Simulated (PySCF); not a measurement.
Isomers of C10H9N, mass 143.073 u with the commonest isotopes. The calculation used PBE0/pcSseg-1 in PySCF (dipole) on a GFN2-xTB geometry, gas phase. One conformer each, none proved a minimum here; rigid rotors.

Question: Order these by dipole moment, largest first.
A. `[CH2:1]=[C:2]([CH3:3])[C:4]1=[CH:5][CH:6]=[C:7]([C:8]#[N:9])[C:10]1=[CH2:11]` with C1–C2–C4–C5 -143°
B. 3-methylquinoline, `c12cc(cnc1cccc2)C`
C. `[N:1]#[C:2]/[CH:3]=[CH:4]\[C@:5]12[CH:6]=[CH:7][C@H:8]([CH:9]=[CH:10]1)[CH2:11]2` with C3–C4–C5–C6 61°
D. `[cH:1]1[cH:2][cH:3][c:4](-[n:5]2[cH:6][cH:7][cH:8][cH:9]2)[cH:10][cH:11]1` with C3–C4–N5–C6 147°
E. `[CH2:1]=[N:2][c:3]1[cH:4][cH:5][cH:6][c:7]([C:8]#[C:9][CH3:10])[cH:11]1` with C1–N2–C3–C4 137°
F. `[CH2:1]=[CH:2][c:3]1[cH:4][cH:5][c:6]2[cH:7][cH:8][cH:9][n:10]2[cH:11]1` with C1–C2–C3–C4 0°
G. `[CH:1]#[C:2]/[CH:3]=[CH:4]/[C:5](=[CH:6]/[CH3:7])/[CH:8]=[CH:9]/[C:10]#[N:11]` with C3–C4–C5–C6 -160°, C4–C5–C8–C9 40°
H. `[CH2:1]=[CH:2][CH2:3][C@H:4]([CH3:5])[C:6]#[C:7][C:8]#[C:9][C:10]#[N:11]` with C1–C2–C3–C4 117°, C2–C3–C4–C5 -174°

Answer: H (6.54 D), A (4.97 D), G (4.85 D), C (3.96 D), B (2.26 D), E (1.91 D), D (1.49 D), F (0.81 D).

Question: Order these by rotational constant C, smallest first.
A. `[CH2:1]=[C:2]([CH3:3])[C:4]1=[CH:5][CH:6]=[C:7]([C:8]#[N:9])[C:10]1=[CH2:11]` with C1–C2–C4–C5 -143°
B. `[CH:1]#[C:2]/[CH:3]=[CH:4]/[C:5](=[CH:6]/[CH3:7])/[CH:8]=[CH:9]/[C:10]#[N:11]` with C3–C4–C5–C6 -160°, C4–C5–C8–C9 40°
C. 3-methylquinoline, `c1(C)cnc2c(cccc2)c1`
D. `[CH2:1]=[CH:2][CH2:3][C@H:4]([CH3:5])[C:6]#[C:7][C:8]#[C:9][C:10]#[N:11]` with C1–C2–C3–C4 117°, C2–C3–C4–C5 -174°
E. `[cH:1]1[cH:2][cH:3][c:4](-[n:5]2[cH:6][cH:7][cH:8][cH:9]2)[cH:10][cH:11]1` with C3–C4–N5–C6 147° (N-phenylpyrrole)
F. `[CH2:1]=[N:2][c:3]1[cH:4][cH:5][cH:6][c:7]([C:8]#[C:9][CH3:10])[cH:11]1` with C1–N2–C3–C4 137°
G. `[N:1]#[C:2]/[CH:3]=[CH:4]\[C@:5]12[CH:6]=[CH:7][C@H:8]([CH:9]=[CH:10]1)[CH2:11]2` with C3–C4–C5–C6 61°

Answer: D (318.3 MHz), B (436.1 MHz), F (479.6 MHz), A (585.9 MHz), E (610.9 MHz), C (660.4 MHz), G (842.6 MHz).

Question: Order these by rotational constant B, smallest first.
A. `[CH2:1]=[N:2][c:3]1[cH:4][cH:5][cH:6][c:7]([C:8]#[C:9][CH3:10])[cH:11]1` with C1–N2–C3–C4 137°
B. `[N:1]#[C:2]/[CH:3]=[CH:4]\[C@:5]12[CH:6]=[CH:7][C@H:8]([CH:9]=[CH:10]1)[CH2:11]2` with C3–C4–C5–C6 61°
C. `[CH2:1]=[CH:2][c:3]1[cH:4][cH:5][c:6]2[cH:7][cH:8][cH:9][n:10]2[cH:11]1` with C1–C2–C3–C4 0°
D. `[CH2:1]=[CH:2][CH2:3][C@H:4]([CH3:5])[C:6]#[C:7][C:8]#[C:9][C:10]#[N:11]` with C1–C2–C3–C4 117°, C2–C3–C4–C5 -174°
E. 3-methylquinoline, `Cc1cnc2ccccc2c1`
F. `[cH:1]1[cH:2][cH:3][c:4](-[n:5]2[cH:6][cH:7][cH:8][cH:9]2)[cH:10][cH:11]1` with C3–C4–N5–C6 147° (N-phenylpyrrole)

Answer: D (363.2 MHz), A (612.2 MHz), F (714.7 MHz), C (744.5 MHz), E (850.4 MHz), B (906.8 MHz).

```
                        SMILES  point group  Ia (u·Å²)  Ib (u·Å²)  Ic (u·Å²)      κ  μa (D)  μb (D)  μc (D)
            c1ccc(-n2cccc2)cc1            –     141.33     707.09     827.22  -0.93    1.49    0.00    0.01
              C=Cc1ccc2cccn2c1           Cs     144.83     678.77     823.61  -0.91    0.47    0.67    0.00
         C=CC[C@H](C)C#CC#CC#N           C1     227.53    1391.35    1587.93  -0.95    6.39    1.38    0.19
             C=Nc1cccc(C#CC)c1           C1     240.18     825.49    1053.81  -0.84    1.21    1.02    1.07
N#C/C=C\[C@]12C=C[C@H](C=C1)C2      near Cs     214.90     557.33     599.81  -0.91    2.31    3.21    0.06
        C=C(C)C1=CC=C(C#N)C1=C           C1     190.61     706.47     862.62  -0.87    4.93    0.57    0.26
       C#C/C=C/C(=C/C)/C=C/C#N           C1     457.15     718.73    1158.85  -0.20    1.97    4.40    0.51
               Cc1cnc2ccccc2c1            –     174.13     594.25     765.26  -0.83    0.75    2.13    0.07
```

Timing: 8 timed runs behind this (PBE0/pcSseg-1 NMR shielding; inputs of 20 atoms) took 42 s to 2.1 min of wall time each (median 50 s), on one thread of Intel Xeon at 2.5 GHz (where recorded). Some hosts were shared, so the times are rough.
